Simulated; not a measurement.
Input file:

```yaml
crystal:
  periodic: [false, false, false]
  atoms:
    - {symbol: Mg, position_ang: [0.000000, 0.000000, 0.000000]}
    - {symbol: H, position_ang: [4.376685, 0.034521, 0.015240]}
    - {symbol: H, position_ang: [-2.218225, 3.773081, -0.011611]}
    - {symbol: H, position_ang: [-2.158460, -3.807602, -0.003629]}
basis:
  gaussian: {orbitals: "6-31++G**"}
total_charge: -1
correlation: {active_space: {ras: {orbitals: [3, 0, 33], electrons: 6, max_holes: 2, max_particles: 2}, fixed_orbitals: true}}
```

```sh
$ dft run in.yaml --threads 1 --pin off --events-out ev --progress --plain --max-ram 2393MiB
```

Output:

```
341 factors; integrals over basis functions are off by at most 4.7e-4 eV
mean field evaluation 1: about -5467.2091 eV, gradient 6.2e0 eV
mean field evaluation 2: about -5467.2094 eV, gradient 6.2e0 eV
mean field evaluation 4: about -5467.6813 eV, gradient 8.5e-1 eV
mean field evaluation 8: about -5467.7068 eV, gradient 9.5e-4 eV
mean field evaluation 16: about -5467.6955 eV, gradient 8.5e-1 eV
mean field evaluation 32: about -5465.4729 eV, gradient 9.6e0 eV
mean field -5467.70676037 eV, -200.9345172990 hartree, gradient 3.4e-6 eV, S^2 0.000000; 2 other end points of the search recorded, 0 dependent functions left out
reference -5467.70676037 eV, -200.9345172990 hartree; 8, 8 occupied and 33, 33 virtual orbitals, 341 factors
state -5472.29164558 eV, -201.1030087226 hartree
Total energy: -5472.29164558 eV, -201.1030087226 hartree
```

Natural occupations: 1.9297 1.6722 1.6722 0.5698 0.0595 0.0595 0.0110 0.0081 0.0081 0.0040 0.0015 0.0006 0.0006 0.0005 0.0005 0.0003 0.0003 0.0003 0.0002 0.0002 0.0001 0.0001 0.0001 0.0001.

For the same geometry and basis full CI lies 1349.5 meV lower. By full CI's occupations no single determinant describes the state well. RHF is unstable: UHF (⟨S²⟩ = 1.35) lies 4.20 eV below the lowest RHF solution. Higher spins weren't run at this geometry and may lie near or lower.

Ran on 1 thread of Arm Neoverse V1, shared host: 0.78 s wall, 0.16 GiB peak host memory.
